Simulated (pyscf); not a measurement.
Optimised with ωB97X-D3(BJ)/def2-SVP in PySCF.

Question: PBE/def2-TZVP puts the barrier of `[NH2][Mo](=[S])(=[S])[Cl]` + `[ClH]` → `[S]=[Mo](=[S])([Cl])[Cl]` + `[NH3]` (four-centre exchange; singlet surface; Mo–N, Cl–H broken, Cl–Mo, H–N formed) at 7.6 kcal/mol and the reaction energy at -10.9 kcal/mol, from the separated reactants. What do r²SCAN/def2-TZVP, B3LYP-D3(BJ)/def2-TZVP, ωB97M-D3(BJ)/def2-TZVP give on the same structures?

Answer: r²SCAN: ΔE‡ = 7.4 kcal/mol, ΔE = -10.9 kcal/mol; B3LYP-D3(BJ): ΔE‡ = 7.8 kcal/mol, ΔE = -11.0 kcal/mol; ωB97M-D3(BJ): ΔE‡ = 10.4 kcal/mol, ΔE = -9.2 kcal/mol. PBE's barrier lies about 0.2 kcal/mol from those of r²SCAN and B3LYP-D3(BJ) and 2.8 kcal/mol below that of ωB97M-D3(BJ). Its reaction energy matches one of them and lies within 1.7 kcal/mol of the others. On the reactant side the descent ends in a complex, 4.9 kcal/mol under the separated species and 12.4 kcal/mol under the saddle at ωB97X-D3(BJ)/def2-TZVP. On the product side the descent ends in an adduct with a Mo–N contact, 18.5 kcal/mol under the separated species and 37.7 kcal/mol under the saddle at ωB97X-D3(BJ)/def2-TZVP. What is counted as broken (Mo–N) persists as a longer contact in the product adduct; parting that adduct is a step of its own. At ωB97X-D3(BJ)/def2-TZVP the barrier from the zero used here is 7.6 kcal/mol. One saddle was located; it need not be the lowest between these sides. Elements past Kr carry the def2 core potentials, without spin-orbit coupling.
